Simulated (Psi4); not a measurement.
**BNH3Cl (SMILES NBCl): CCSD/aug-cc-pVDZ**

Aim: the vertical electron affinity of BNH3Cl at CCSD/aug-cc-pVDZ, from 2 runs. 

The calculation is run with Psi4 1.11.

1 further run of the same task is left out (set aside as unsound or not needed).

**1. The structure to begin with**

BNH3Cl has 6 atoms, charge 0, and is taken as a singlet. As SMILES, `NBCl`. Geometry: relaxed at PBE0-D4/def2-TZVP.

Bond lengths: N1–B2 1.383 Å, B2–Cl3 1.768 Å, N1–H4 1.005 Å, N1–H5 1.006 Å, B2–H6 1.191 Å. Angles: N1–B2–Cl3 119.7°, N1–B2–H6 121.5°, Cl3–B2–H6 118.8°, B2–N1–H4 122.2°, B2–N1–H5 123.2°, H4–N1–H5 114.7°.

**2. A single-point energy at CCSD/aug-cc-pVDZ**

Contents of bclh3n.xyz:

```xyz
6
BClH3N
N     -0.395600    -0.007800    -0.658000
B      0.369600    -0.158900     0.483700
Cl     0.529900     1.189300     1.616000
H     -0.511800    -0.749300    -1.326600
H     -0.878600     0.844500    -0.888200
H      0.928800    -1.181900     0.727100
```

Contents of calc.py:

```python
import psi4

psi4.set_memory(2200000000)
psi4.set_num_threads(1)
psi4.core.set_output_file('output.dat', False)

with open('bclh3n.xyz') as f:
    atoms = ''.join(f.readlines()[2:])
mol = psi4.geometry('0 1\n' + atoms + 'symmetry c1')

psi4.set_options({
    'basis': 'aug-cc-pVDZ',
    'puream': True,
    'e_convergence': 1e-09,
    'd_convergence': 1e-08,
    'scf_type': 'pk',
    'num_frozen_docc': 7,
})

result = psi4.energy("ccsd")
print('E =', round(result, 9))
```

The run is started by

```bash
$ python calc.py
```

output.dat (excerpt; [...] marks lines left out):

```text
[...]
  Running in c1 symmetry.
[...]
  Nuclear repulsion =   85.398153537645072
[...]
  Multiplicity = 1
[...]
  Nalpha       = 16
  Nbeta        = 16
[...]
    Number of basis functions: 100
[...]
   @RHF iter   1:  -540.38873836850792   -5.84738e-01   4.57347e-03 ADIIS/DIIS
[...]
   @RHF iter  11:  -540.48943091364572   -8.41283e-12   7.05143e-09 DIIS
[...]
    Orbital Energies [Eh]
    ---------------------
    Doubly Occupied:
       1A   -104.816400     2A    -15.578863     3A    -10.544901
       4A     -8.012154     5A     -8.009895     6A     -8.009627
       7A     -7.656211     8A     -1.189275     9A     -1.090687
      10A     -0.730935    11A     -0.704366    12A     -0.594584
      13A     -0.515737    14A     -0.495222    15A     -0.441441
      16A     -0.430529
[...]
  @RHF Final Energy:  -540.48943091364572
   => Energetics <=
    Nuclear Repulsion Energy =             85.3981535376450722
    One-Electron Energy =                -914.1335150229497231
    Two-Electron Energy =                 288.2459305716589597
    Total Energy =                       -540.4894309136457196
[...]
 Multipole Moments:
 ------------------------------------------------------------------------------------
     Multipole            Electronic (a.u.)      Nuclear  (a.u.)        Total (a.u.)
 ------------------------------------------------------------------------------------
 L = 1.  Multiply by 2.5417464519 to convert [e a0] to [Debye]
 Dipole X            :          1.1015390           -1.5168329           -0.4152939
 Dipole Y            :          2.1661482           -2.5325794           -0.3664312
 Dipole Z            :          3.1866408           -4.0964306           -0.9097898
 Magnitude           :                                                    1.0651095
[...]
      * MP2 total energy                      = -540.904115415954152
[...]
      * CCSD total energy                     = -540.934985541185483
```

The script printed:

```text
E = -540.934985541
```

Wall time 25 s (1 thread of Intel Xeon 6975P-C (Granite Rapids), shared host); peak memory 0.94 GiB.

**3. The doublet anion**

Contents of input.in:

```
memory 2200 mb

molecule {
  -1 2
  N     -0.395600    -0.007800    -0.658000
  B      0.369600    -0.158900     0.483700
  Cl     0.529900     1.189300     1.616000
  H     -0.511800    -0.749300    -1.326600
  H     -0.878600     0.844500    -0.888200
  H      0.928800    -1.181900     0.727100
  units angstrom
  symmetry c1
}

set reference uhf
set puream true
set e_convergence 1e-09
set d_convergence 1e-08
set scf_type pk
set num_frozen_docc 7
set maxiter 100

e_tot, wfn = energy('ccsd/aug-cc-pVDZ', return_wfn=True)
```

The run is started by

```bash
$ psi4 input.in input.out -n 1
```

input.out (excerpt; [...] marks lines left out):

```text
[...]
  Running in c1 symmetry.
[...]
  Nuclear repulsion =   85.398153537645072
[...]
  Multiplicity = 2
[...]
  Nalpha       = 17
  Nbeta        = 16
[...]
    Number of basis functions: 100
[...]
   @UHF iter   1:  -540.18463096280243   -3.80631e-01   5.98123e-03 DIIS/ADIIS
[...]
   @UHF iter  18:  -540.45887828366006   -2.64890e-11   6.74143e-09 DIIS
[...]
   @S^2 Observed:                7.501899782E-01
[...]
    Orbital Energies [Eh]
    ---------------------
    Alpha Occupied:
       1A   -104.703269     2A    -15.435593     3A    -10.432180
       4A     -7.899424     5A     -7.897226     6A     -7.897010
       7A     -7.527216     8A     -1.048934     9A     -0.976026
      10A     -0.596019    11A     -0.560507    12A     -0.471956
      13A     -0.395534    14A     -0.374057    15A     -0.328012
      16A     -0.296294    17A      0.027978
    Alpha Virtual:
      18A      0.131707    19A      0.138079    20A      0.147818
      21A      0.170331    22A      0.187395    23A      0.203417
      24A      0.250556    25A      0.257068    26A      0.271279
[...]
  @UHF Final Energy:  -540.45887828366006
   => Energetics <=
    Nuclear Repulsion Energy =             85.3981535376450722
    One-Electron Energy =                -918.0743526673547876
    Two-Electron Energy =                 292.2173208460497449
    Total Energy =                       -540.4588782836599421
  UHF NO Occupations:
  HONO-2 :   15  A 1.9999676
  HONO-1 :   16  A 1.9999614
  HONO-0 :   17  A 1.0000000
  LUNO+0 :   18  A 0.0000386
  LUNO+1 :   19  A 0.0000324
[...]
 Multipole Moments:
 ------------------------------------------------------------------------------------
     Multipole            Electronic (a.u.)      Nuclear  (a.u.)        Total (a.u.)
 ------------------------------------------------------------------------------------
 L = 1.  Multiply by 2.5417464519 to convert [e a0] to [Debye]
 Dipole X            :          3.4631845           -1.5168329            1.9463516
 Dipole Y            :          4.5034510           -2.5325794            1.9708716
 Dipole Z            :          8.5253496           -4.0964306            4.4289190
 Magnitude           :                                                    5.2237862
[...]
      * MP2 total energy                      = -540.880155464685913
[...]
      * CCSD total energy                     = -540.911488331064561
[...]
```

It took 92 s on 1 thread of Intel Xeon 6975P-C (Granite Rapids), shared host; peak memory 0.99 GiB.

**4. Results**

Level: CCSD/aug-cc-pVDZ, 7 core orbitals frozen.

| quantity | value |
| --- | --- |
| singlet BNH3Cl: total energy | -540.93499 Eh |
| singlet BNH3Cl: HOMO energy (Hartree–Fock orbitals) | -11.72 eV |
| singlet BNH3Cl: LUMO energy (Hartree–Fock orbitals) | 0.90 eV |
| singlet BNH3Cl: HOMO–LUMO gap (Hartree–Fock orbitals) | 12.61 eV |
| singlet BNH3Cl: correlation energy (7 core orbitals frozen) | -445.6 mEh |
| singlet BNH3Cl: T1 diagnostic | 0.012 |
| doublet anion: total energy | -540.91149 Eh |
| doublet anion: HOMO energy (Hartree–Fock orbitals) (highest over α and β) | 0.76 eV |
| doublet anion: LUMO energy (Hartree–Fock orbitals) (lowest over α and β) | 3.58 eV |
| doublet anion: correlation energy (7 core orbitals frozen) | -452.6 mEh |
| doublet anion: ⟨S²⟩ of the reference determinant | 0.750 |
| doublet anion: T1 diagnostic | 0.032 |
| vertical electron affinity (to the doublet anion) | -0.639 eV |

The anion lies 0.64 eV (61.7 kJ/mol) above the neutral: the electron isn't bound at this level, and such a value depends on the basis. The HOMO (doublet anion) lies at positive energy, 0.76 eV: the electron is unbound at this level or held by a compact basis; values depend on the basis.
